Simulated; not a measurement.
The input, for the program:

```yaml
crystal:
  periodic: [false, false, false]
  atoms:
    - {symbol: Ge, position_ang: [0.000000, 0.141008, 0.241002]}
    - {symbol: N, position_ang: [0.000000, -0.675005, -1.264907]}
    - {symbol: H, position_ang: [0.000000, 0.894213, 1.631003]}
    - {symbol: H, position_ang: [0.000000, -1.676210, -1.421865]}
basis:
  gaussian: {orbitals: cc-pVDZ}
magnetization: {spin_polarized: false, initial_magnetization: 1}
correlation: {method: bccd_t, electrons: outside_noble_gas}
```

```sh
$ dft run in.yaml --threads 1 --pin off --events-out ev --progress --plain --max-ram 2393MiB
```

(1) Roughly how long does this take on 1 thread of Arm Neoverse V2, shared host, and how much host memory?

```
551 factors; integrals over basis functions are off by at most 1.3e-3 eV
mean field evaluation 1: about -57977.0668 eV, gradient 3.9e1 eV
mean field evaluation 2: about -57977.0695 eV, gradient 3.9e1 eV
mean field evaluation 4: about -57981.5334 eV, gradient 3.2e0 eV
mean field evaluation 8: about -57981.8451 eV, gradient 1.6e-1 eV
mean field evaluation 16: about -57981.5306 eV, gradient 3.2e0 eV
mean field evaluation 32: about -57980.8407 eV, gradient 5.1e-1 eV
mean field evaluation 64: about -57981.7464 eV, gradient 2.0e0 eV
mean field evaluation 96: about -57981.8158 eV, gradient 6.4e-1 eV
mean field evaluation 128: about -57980.8439 eV, gradient 6.2e-2 eV
mean field evaluation 160: about -57977.4337 eV, gradient 9.9e-1 eV
...
mean field -57981.84533677 eV, -2130.7935146200 hartree, gradient 3.8e-6 eV, S^2 0.750000; 12 other end points of the search recorded, 0 dependent functions left out
...
determinant -57981.84533677 eV, -2130.7935146200 hartree, with singles and doubles -57989.59323860 eV, -2131.0782447604 hartree
determinant -57980.84408943 eV, -2130.7567194588 hartree, with singles and doubles -57988.51109597 eV, -2131.0384767524 hartree
determinant -57980.80544490 eV, -2130.7552992987 hartree, with singles and doubles -57988.68487060 eV, -2131.0448628522 hartree
determinant -57978.56090732 eV, -2130.6728140640 hartree, with singles and doubles -57985.54516057 eV, -2130.9294806368 hartree
unrestricted determinant -57982.17129587 eV, -2130.8054933959 hartree, S^2 1.3335
15 core orbitals not correlated: weight in the atoms' cores, before any rotation towards them, 0.998 or more for the frozen orbitals, at most 0.003 for the correlated occupied ones
reference -57981.84533677 eV, -2130.7935146200 hartree; 6, 5 occupied and 30, 31 virtual orbitals, 551 factors
second order -7.30985472 eV of doubles, -0.03048990 eV of singles
...
cycle   7  -7.70517099 eV  change    1.4e-3 eV  update   1.4e-3
cycle   8  -7.70506561 eV  change    1.1e-4 eV  update   9.0e-4
cycle   9  -7.70505433 eV  change    1.1e-5 eV  update   5.7e-4
cycle  10  -7.70494122 eV  change    1.1e-4 eV  update   3.5e-4
cycle  11  -7.70493692 eV  change    4.3e-6 eV  update   2.0e-4
cycle  12  -7.70493078 eV  change    6.1e-6 eV  update   1.2e-4
cycle  13  -7.70490420 eV  change    2.7e-5 eV  update   5.9e-5
cycle  14  -7.70491406 eV  change   -9.9e-6 eV  update   3.0e-5
cycle  15  -7.70492559 eV  change   -1.2e-5 eV  update   1.4e-5
cycle  16  -7.70492658 eV  change   -9.9e-7 eV  update   6.3e-6
perturbative correction -0.43969444 eV, -0.0161584727 hartree
Total energy: -57989.98995779 eV, -2131.0928239217 hartree
```

For the same geometry and basis RCCSDT(Q) lies 73.4 meV lower.

Results:

(1) 12 s wall and 0.21 GiB.
